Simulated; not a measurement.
Molecule: CH$_{3}$N (charge 0, singlet). SMILES: C=N
Geometry: optimised at B3LYP-D3(BJ)/def2-TZVP.

Atomisation energy built up term by term with the program (kcal/mol; UHF references for open shells; valence terms freeze the core; atomic spin-orbit terms are left out). Basis-set limits of correlation are two-point, X^-3; Hartree-Fock from the larger set.

```
term                                            basis  kcal/mol
-----------------------  ----------------------------  --------
Hartree-Fock                              def2-QZVPPD       [?]
CCSD correlation         CBS(def2-TZVPPD,def2-QZVPPD)       [?]
(T)                      CBS(def2-TZVPPD,def2-QZVPPD)      8.52
CCSDT - CCSD(T)                               cc-pVDZ      0.01
core correlation                            cc-pwCVTZ      1.64
scalar relativity (X2C)    cc-pVTZ-DK against cc-pVTZ     -0.35
sum: De                                                     [?]
```

What belongs in the gaps?


- Hartree-Fock, kcal/mol: 300.13
- CCSD correlation, kcal/mol: 129.08
- sum: De, kcal/mol: 439.0
